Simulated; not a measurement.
**One step, several reactants**

1,2-elimination from carbon: in every member these bonds form or tighten: Cl–H; these break or loosen: C–Cl, C–H. Only the spectator groups change.

Gas-phase electronic energies, without zero-point energy, by CCSD(T) at an estimated basis limit (MP2 extrapolated from triple and quadruple zeta, plus CCSD(T) − MP2 in triple zeta); the program, def2-TZVPP and QZVPP, frozen cores, on PBE0-D4/def2-TZVP structures. Extrapolation: Hartree–Fock as exp(−7.88 √X), correlation as X^−2.97. All energies, in eV, count from the reactant; the end structure is reached by relaxing down from the saddle. Brackets give SMILES, or, where every atom is bracketed, only which atoms are joined. Steps whose reference was doubtful or whose search ended elsewhere are left out.

| reactants | products | saddle | end structure | saddle by PBE-D4/TZ |
| --- | --- | --- | --- | --- |
| C₂H₃ClF₂ (FCC(F)Cl) | C₂H₂F₂ (FC=CF) + HCl | 2.996 | 0.957 | 2.437 |
| C₂H₄ClF (FCCCl) | C₂H₃F (C=CF) + HCl | 2.956 | 0.665 | 2.487 |
| C₂H₄ClF (CC(F)Cl) | C₂H₃F (C=CF) + HCl | ? | 0.878 | 2.181 |
| C₂H₄Cl₂ (CC(Cl)Cl) | C₂H₃Cl (C=CCl) + HCl | 2.629 | 0.748 | 2.123 |

What is the height of the saddle for C₂H₄ClF (CC(F)Cl)? (To be estimated.)

By the calculation: 2.636 eV relative to the reactant, between the members at 2.629 and 2.956.

How do the PBE-D4 saddles lie against the coupled-cluster estimate?

All lower, by 0.455 to 0.558 eV.

T1 diagnostic: at most 0.025.

For scale, one of the runs: CCSD(T)/def2-TZVPP, 208 basis functions (an equivalent command: `dft run in.yaml --threads 4`). Hardware: 4 CPU threads, shared host. Wall time 86 s; peak host memory 3 GiB.
